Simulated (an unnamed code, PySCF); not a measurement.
Reaction (SMILES): CCN + C (CH4) -> CC (C2H6) [ethane] + CN (CH5N)
Geometries: B3LYP-D3(BJ)/def2-TZVP minima from the unnamed code, one conformer each, not searched for the lowest.

Property: bond separation energy (enthalpy at 298 K, with B3LYP-D3(BJ) rigid-rotor harmonic-oscillator terms from PySCF), in kcal/mol. Correlated levels leave the core frozen unless marked. Spin-orbit coupling is left out. Non-relativistic. CBS(X,Y): correlation extrapolated as X^-3; Hartree-Fock from the larger set. [CCSD(T)-MP2]/basis is that difference in the basis named.

From measured enthalpies of formation at 298 K: 4.1 kcal/mol (CCN -11.3, G2/97 table; C (CH4) -17.8, ATcT 1.112; CC (C2H6) -20.0, ATcT 1.112; CN (CH5N) -5.0, ATcT 1.112). It holds spin-orbit effects, and any other conformers, which the calculations lack, and core correlation, which the frozen-core levels lack. This is an older compilation, not checked against later work.

```tsv
level	program	bond separation energy (kcal/mol)	error against measurement
revPBE/def2-TZVPD	unnamed code	3.5	-0.6
PBE0-D4/def2-TZVP	unnamed code + dftd4	4.2	0.1
TPSSh-D3(BJ)/def2-TZVPD	PySCF + dftd3	3.8	-0.3
r2SCANh/def2-TZVPD	unnamed code	4.5	0.4
CCSD(T)/6-31G	unnamed code	4.7	0.6
RI-MP2/CBS(cc-pVTZ,cc-pVQZ)+[CCSD(T)-MP2]/cc-pVDZ	unnamed code	4.5	0.4
RI-MP2/CBS(cc-pVTZ,cc-pVQZ)+[CCSD(T)-MP2]/cc-pVTZ	unnamed code	4.5	0.4
```
